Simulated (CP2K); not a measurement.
# GFN1-xTB run of AlNH6 (Al(NH3)H3)

What is the energy change on altering one bond length of AlNH6 (Al(NH3)H3) at GFN1-xTB? 

The results are computed with CP2K 2026.2.

5 further runs of the same task are left out: 1 that didn't finish, 4 set aside as unsound or not needed.

**1. The molecule**

AlNH6 has 8 atoms, charge 0, and is taken as a singlet. SMILES: `[H][Al]([H])([H])<-[NH3]`. The shape comes from GFN2-xTB, which is rough for such elements, and wasn't checked as a minimum.

Bond lengths: Al1–N2 2.053 Å, N2–H3 1.017 Å, N2–H4 1.018 Å, N2–H5 1.018 Å, Al1–H6 1.570 Å, Al1–H7 1.570 Å, Al1–H8 1.571 Å. Some angles: Al1–N2–H3 110.9°, Al1–N2–H4 110.3°, Al1–N2–H5 110.8°, N2–Al1–H6 97.7°, N2–Al1–H7 97.7°, N2–Al1–H8 97.9°, H3–N2–H4 108.2°, H3–N2–H5 108.3°, H4–N2–H5 108.2°, H6–Al1–H7 118.1°.

**2. Energy and gradient at GFN1-xTB**

File molecule.inp:

```
&GLOBAL
  PROJECT molecule
  RUN_TYPE ENERGY_FORCE
  PRINT_LEVEL MEDIUM
&END GLOBAL
&FORCE_EVAL
  METHOD QUICKSTEP
  &DFT
    &QS
      METHOD XTB
      EPS_DEFAULT 1.0E-10
      &XTB
        GFN_TYPE 1
        CHECK_ATOMIC_CHARGES F
      &END XTB
    &END QS
    &POISSON
      PERIODIC NONE
      POISSON_SOLVER ANALYTIC
    &END POISSON
    &SCF
      SCF_GUESS ATOMIC
      EPS_SCF 1.0E-07
      MAX_SCF 50
      &OT
        MINIMIZER DIIS
        PRECONDITIONER FULL_ALL
      &END OT
      &OUTER_SCF
        EPS_SCF 1.0E-07
        MAX_SCF 8
      &END OUTER_SCF
    &END SCF
    &PRINT
      &MOMENTS
        PERIODIC F
        REFERENCE COM
        MAX_MOMENT 1
      &END MOMENTS
      &MO_CUBES
        NLUMO 5
        NHOMO -1
        WRITE_CUBE F
      &END MO_CUBES
      &HIRSHFELD OFF
      &END HIRSHFELD
    &END PRINT
  &END DFT
  &SUBSYS
    &CELL
      ABC 12.5 12.7 12.6
      PERIODIC NONE
    &END CELL
    &COORD
      UNIT bohr
      Al    -0.0060660     0.0062361    -2.0439467
      N      0.0024944    -0.0095998     1.8353776
      H     -1.7909690     0.0598287     2.5250520
      H      0.9637414     1.5150123     2.5070808
      H      0.8484303    -1.5996343     2.5100287
      H      2.9337053    -0.0476778    -2.4464583
      H     -1.4244567     2.5841816    -2.4278823
      H     -1.5268609    -2.5083280    -2.4592518
    &END COORD
    &TOPOLOGY
      &CENTER_COORDINATES
      &END CENTER_COORDINATES
    &END TOPOLOGY
  &END SUBSYS
  &PRINT
    &FORCES ON
    &END FORCES
  &END PRINT
&END FORCE_EVAL
```

Launch:

```sh
$ OMP_NUM_THREADS=1 cp2k.psmp -i molecule.inp > molecule.out 2>&1
```

Log:

```text
CP2K| version string:                                       CP2K version 2026.2
[...]
 GLOBAL| Method name                                                        CP2K
[...]
 GLOBAL| Run type                                                   ENERGY_FORCE
[...]
                             - Atoms:                                          8
[...]
                             - Spherical basis functions:                     25
[...]
 Number of electrons:                                                         14
[...]
     1 OT DIIS     0.15E+00    0.0     0.03651181        -7.7353489744 -7.74E+00
[...]
     8 OT DIIS     0.15E+00    0.0     0.00000004        -7.7527096413 -3.91E-12
  *** SCF run converged in     8 steps ***
[...]
 TB_DIPOLE| Moment [Debye]          0.01069549      -0.01414078       4.05185943
 TB_DIPOLE| Derivative [a.u.]       0.00000000       0.00000000       0.00000000
[...]
 ENERGY| Total FORCE_EVAL ( QS ) energy [hartree]             -7.752709641275756
 FORCES| Atomic forces [hartree/bohr]
 FORCES|   Atom     x               y               z               |f|
 FORCES|      1  8.30860878E-06 -2.98666332E-06 -2.79726810E-03   2.79728204E-03
 FORCES|      2  2.30526004E-04  1.17923356E-04  4.46338898E-03   4.47089358E-03
 FORCES|      3  7.24401645E-03 -4.06351717E-04  8.42832453E-04   7.30419487E-03
 FORCES|      4 -3.93937405E-03 -6.34491360E-03  8.55754638E-04   7.51724102E-03
 FORCES|      5 -3.53530326E-03  6.58334083E-03  8.63051869E-04   7.52220740E-03
 FORCES|      6 -4.78412707E-03  5.08051530E-05 -1.43565481E-03   4.99515342E-03
 FORCES|      7  2.26831800E-03 -4.16329299E-03 -1.45795061E-03   4.96023135E-03
 FORCES|      8  2.50763532E-03  4.16547564E-03 -1.33415442E-03   5.04176459E-03
 FORCES| Sum    -3.94649591E-17 -1.99493200E-17  2.49149659E-16
 FORCES| Total atomic force                                       2.53043496E-16
[...]
```

Run time: 0.63 s. Hardware: 1 thread of Arm Neoverse N1, shared host; peak memory 0.15 GiB.

**3. The distorted shape at the same level**

File mol.inp:

```
&GLOBAL
   PROJECT_NAME mol
   RUN_TYPE ENERGY_FORCE
   PRINT_LEVEL MEDIUM
&END GLOBAL

&FORCE_EVAL
   METHOD Quickstep
   &DFT
      CHARGE 0
      MULTIPLICITY 1
      ! Quickstep
      &QS
         METHOD XTB
         EPS_DEFAULT 1.0E-10
         &XTB
            GFN_TYPE 1
            CHECK_ATOMIC_CHARGES F
         &END XTB
      &END QS
      ! no periodic images
      &POISSON
         PERIODIC NONE
         POISSON_SOLVER ANALYTIC
      &END POISSON
      &SCF
         SCF_GUESS ATOMIC
         EPS_SCF 1.0E-07
         MAX_SCF 50
         &OT ON
            MINIMIZER DIIS
            PRECONDITIONER FULL_ALL
         &END OT
         &OUTER_SCF
            EPS_SCF 1.0E-07
            MAX_SCF 8
         &END OUTER_SCF
      &END SCF
      &PRINT
         &MOMENTS
            PERIODIC F
            REFERENCE COM
            MAX_MOMENT 1
         &END MOMENTS
         &MO_CUBES
            NLUMO 5
            NHOMO -1
            WRITE_CUBE F
         &END MO_CUBES
         &HIRSHFELD OFF
         &END HIRSHFELD
      &END PRINT
   &END DFT
   ! structure
   &SUBSYS
      ! box in angstrom
      &CELL
         ABC [angstrom] 12.5 12.8 12.7
         PERIODIC NONE
      &END CELL
      &COORD
         UNIT bohr
         Al     0.1460229     0.2577095    -2.0024143
         N      0.1545834     0.2418736     1.8769100
         H     -1.6388801     0.3113021     2.5665844
         H      1.1158304     1.7664857     2.5486132
         H      1.0005193    -1.3481609     2.5515611
         H      3.0857943     0.2037956    -2.4049259
         H     -1.2723677     2.8356550    -2.3863499
         H     -1.5268609    -2.5083280    -2.4592518
      &END COORD
      &TOPOLOGY
         &CENTER_COORDINATES
         &END CENTER_COORDINATES
      &END TOPOLOGY
   &END SUBSYS
   &PRINT
      &FORCES ON
      &END FORCES
   &END PRINT
&END FORCE_EVAL
```

Launch:

```sh
$ OMP_NUM_THREADS=1 cp2k.psmp -i mol.inp -o mol.out
```

Log:

```text
CP2K| version string:                                       CP2K version 2026.2
[...]
 GLOBAL| Method name                                                        CP2K
[...]
 GLOBAL| Run type                                                   ENERGY_FORCE
[...]
                             - Atoms:                                          8
[...]
                             - Spherical basis functions:                     25
[...]
 Number of electrons:                                                         14
[...]
     1 OT DIIS     0.15E+00    0.0     0.03749148        -7.7299086062 -7.73E+00
[...]
     9 OT DIIS     0.15E+00    0.0     0.00000001        -7.7478577008 -5.65E-13
  *** SCF run converged in     9 steps ***
[...]
 TB_DIPOLE| Moment [Debye]          0.18020736       0.26606113       4.10228465
 TB_DIPOLE| Derivative [a.u.]       0.00000000       0.00000000       0.00000000
[...]
 ENERGY| Total FORCE_EVAL ( QS ) energy [hartree]             -7.747857700794615
 FORCES| Atomic forces [hartree/bohr]
 FORCES|   Atom     x               y               z               |f|
 FORCES|      1 -8.96772737E-03 -1.48494145E-02 -4.92242420E-03   1.80320688E-02
 FORCES|      2 -1.27493677E-04 -4.61896627E-04  4.01124032E-03   4.03975891E-03
 FORCES|      3  7.17879861E-03 -4.93707459E-04  8.52388729E-04   7.24606535E-03
 FORCES|      4 -3.89378319E-03 -6.27198418E-03  6.68148230E-04   7.41254039E-03
 FORCES|      5 -3.58378637E-03  6.48128250E-03  8.70884799E-04   7.45714342E-03
 FORCES|      6 -5.16003040E-03 -1.39937663E-03 -1.76687255E-03   5.63080876E-03
 FORCES|      7  1.15718387E-03 -5.17112597E-03 -1.78664856E-03   5.59211332E-03
 FORCES|      8  1.33968385E-02  2.21662228E-02  2.07328322E-03   2.59829794E-02
 FORCES| Sum    -1.68268177E-16  1.63064007E-16 -5.63785130E-18
 FORCES| Total atomic force                                       2.34383948E-16
[...]
```

Wall time 0.65 s (1 thread of Arm Neoverse N1, shared host); peak memory 0.15 GiB.

**4. Results**

Level: GFN1-xTB.

```
                                                          quantity         value
                                         first shape: total energy   -7.75271 Eh
            first shape: dipole moment (from atomic charges alone)        4.05 D
                                          first shape: HOMO energy     -11.30 eV
                                    first shape: dispersion energy  -4.15 kJ/mol
                             first shape: largest force on an atom    0.387 eV/Å
                                     distorted shape: total energy   -7.74786 Eh
        distorted shape: dipole moment (from atomic charges alone)        4.11 D
                                      distorted shape: HOMO energy     -11.24 eV
                                distorted shape: dispersion energy  -4.14 kJ/mol
                         distorted shape: largest force on an atom    1.336 eV/Å
energy change with the Al1–H8 bond stretched from 1.571 to 1.728 Å      0.132 eV
```

**Reading.** With the Al1–H8 bond stretched from 1.571 to 1.728 Å the energy rises by 0.13 eV (12.7 kJ/mol). The first shape isn't relaxed at this level, so the change isn't measured from a minimum. The largest force (first shape) is 0.39 eV/Å: the shape isn't a stationary point for this species at this level. The dipole (first shape) comes from point charges on the atoms alone, without atomic dipoles, so it is partial. The dipole (distorted shape) comes from point charges on the atoms alone, without atomic dipoles, so it is partial.
